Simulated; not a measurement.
A run for the program: R-CCSD(T)/def2-TZVPP on ClF, 2S+1 = 1, a spin state set in the input, which need not be the lowest, a point of a bond scan (R = 1.626 Å).

Input:
```yaml
crystal:
  periodic: [false, false, false]
  atoms:
    - {symbol: F, position_ang: [0.00000000, 0.00000000, 0.00000000]}
    - {symbol: Cl, position_ang: [0.00000000, 0.00000000, 1.62601800]}
basis:
  gaussian:
    orbitals: def2-TZVPP
    pivot_positions_ang: [[0.00000000, 0.00000000, 0.00000000], [0.00000000, 0.00000000, 1.62601800]]
magnetization: {spin_polarized: false}
correlation: {method: ccsd_t, electrons: valence}
output: {orbitals: {seedname: ./end}}
```

It printed:

```
Functional definition: HF
[...]
integrals: 0.04 GiB planned
509 factors; integrals over basis functions are off by at most 3.1e-4 eV
mean field: 0.12 GiB planned
mean field evaluation 1: about -15207.7841 eV, gradient 2.0e1 eV
mean field evaluation 2: about -15207.7850 eV, gradient 2.0e1 eV
mean field evaluation 4: about -15208.4567 eV, gradient 2.5e0 eV
mean field evaluation 8: about -15208.4670 eV, gradient 2.7e-2 eV
mean field evaluation 16: about -15208.4653 eV, gradient 6.3e-1 eV
mean field -15208.46700883 eV, -558.9008539054 hartree, gradient 1.5e-6 eV, S^2 0.000000; 0 other end points of the search recorded, 0 dependent functions left out
6 core orbitals not correlated
reference -15208.46700883 eV, -558.9008539054 hartree; 7, 7 occupied and 60, 60 virtual orbitals, 509 factors
second order -12.07387714 eV of doubles, -0.00000000 eV of singles
coupled cluster: 0.12 GiB planned
cycle   1  -12.21016731 eV  change   -1.4e-1 eV  update   7.5e-2
cycle   2  -12.50803689 eV  change   -3.0e-1 eV  update   2.4e-2
cycle   3  -12.58717182 eV  change   -7.9e-2 eV  update   1.1e-2
cycle   4  -12.57833045 eV  change    8.8e-3 eV  update   2.3e-3
cycle   5  -12.57888996 eV  change   -5.6e-4 eV  update   9.7e-4
cycle   6  -12.57918469 eV  change   -2.9e-4 eV  update   2.8e-4
cycle   7  -12.57906678 eV  change    1.2e-4 eV  update   1.0e-4
cycle   8  -12.57908122 eV  change   -1.4e-5 eV  update   2.7e-5
cycle   9  -12.57908440 eV  change   -3.2e-6 eV  update   8.2e-6
perturbative correction -0.44902342 eV, -0.0165013062 hartree
Total energy: -15221.49511665 eV, -559.3796280368 hartree
```

The run converged.

Cost: roughly 5 core-seconds.
